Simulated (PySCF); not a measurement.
BF₃, singlet, at a GFN2-xTB geometry. Base run: DF-HF/cc-pVTZ run with PySCF.

PySCF was given this input:
```python
from pyscf import gto, scf

mol = gto.M(
    atom='''
B    -0.000000    0.000000   -0.000000
F    -0.006598    1.300362   -0.000881
F     1.129442   -0.644465    0.003252
F    -1.122844   -0.655897   -0.002371
''',
    basis='cc-pvtz',
    charge=0,
    spin=0,
    verbose=3,
)

mf = scf.RHF(mol)
mf = mf.density_fit(auxbasis='def2-universal-jkfit')
mf.kernel()
```

Variants of this job, named by their change:

```tsv
change	ΔE vs base (kcal/mol)	<S^2>	SCF cycles	dipole (D)
base	0.000	0.000	8	0.00
charge = 0; multiplicity = 3; reference = restricted open-shell	327.1	2.000	9	0.00
charge = 0; multiplicity = 3	(withheld)	(withheld)	10	0.00
charge = 1; multiplicity = 2; reference = restricted open-shell	389.7	0.750	8	-
charge = -1; multiplicity = 2	101.5	0.754	10	-
reference = unrestricted	0.000	0.000	9	0.00
charge = -1; multiplicity = 2; reference = restricted open-shell	102.2	0.750	8	-
charge = 1; multiplicity = 4	629.9	3.760	20	-
charge = 2; multiplicity = 1	1029.9	0.000	9	-
charge = 0; multiplicity = 5; reference = restricted open-shell	(withheld)	6.000	22	(withheld)
charge = 0; multiplicity = 5	489.4	6.011	19	2.19
charge = 1; multiplicity = 2	(withheld)	(withheld)	10	-
```

Question: What belongs in the gaps?

Answer: 
- charge = 0; multiplicity = 3, ΔE vs base (kcal/mol): 317.0
- charge = 0; multiplicity = 3, <S^2>: 2.039
- charge = 0; multiplicity = 5; reference = restricted open-shell, ΔE vs base (kcal/mol): 526.4
- charge = 0; multiplicity = 5; reference = restricted open-shell, dipole (D): 1.15
- charge = 1; multiplicity = 2, ΔE vs base (kcal/mol): 379.4
- charge = 1; multiplicity = 2, <S^2>: 0.792

Open shells are given as the SCF converged; they aren't shown to be the lowest states, and a large step between rows can be another state.

All states are at the same geometry, so the differences are vertical. Another spin state of an ion may lie lower. Anions depend strongly on diffuse functions, and one that lies above the neutral species isn't bound at this level. A row whose <S^2> is well above S(S+1) is a mixture of spin states.
